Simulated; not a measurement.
## Volume per atom (Å³) in related cells

A. Eu (bcc, Im-3m), parallel moments
B. Gd (hcp, P6₃/mmc), parallel moments
C. Yb (fcc, Fm-3m)
D. Lu (hcp, P6₃/mmc)

Computed with an electronic-structure code (plane waves, PAW), the program's default PAW set. Each column's cells are at rest at that level. No structure search was made; lower ones may exist.

```
system    PBE
------  -----
A       42.28
B       33.84
C       35.79
D       29.19
```

With PBE the value is lowest for D and highest for A.

The program is a quantum-chemistry and plane-wave code.
